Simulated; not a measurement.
The input, for the program:

```yaml
crystal:
  periodic: [false, false, false]
  atoms:
    - {symbol: Ge, position_ang: [0.000000, 0.000000, 0.282333]}
    - {symbol: B, position_ang: [0.000000, 0.000000, -1.691224]}
    - {symbol: H, position_ang: [0.000000, 1.255258, 1.166980]}
    - {symbol: H, position_ang: [0.000000, -1.255258, 1.166980]}
    - {symbol: H, position_ang: [0.000000, 1.042369, -2.270633]}
    - {symbol: H, position_ang: [0.000000, -1.042369, -2.270633]}
basis:
  gaussian: {orbitals: cc-pVDZ, fitting: {mean_field: def2-universal-jkfit}}
magnetization: {spin_polarized: false, initial_magnetization: 1}
correlation: {method: fic_mrcisd_q, electrons: outside_noble_gas, active_space: {window: {electrons: 3, orbitals: 3}, places: [1, 2]}}
scf: {lower_state_search: full}
```

```sh
$ dft run in.yaml --threads 1 --pin off --events-out ev --progress --plain --max-ram 2393MiB
```

**Question.** How does this run end?

**Answer.** Refused. The input was made wrong on purpose (two definitions of the active space), so the run isn't a sound calculation of what was asked.
```
Error: invalid value for `correlation.active_space`: name one of window, places and ras
```

The run behind this (6 atoms in its input) lasted 0.03 s of wall time on one thread of AMD EPYC 7R43. The host was shared with other jobs. The program was a development build.
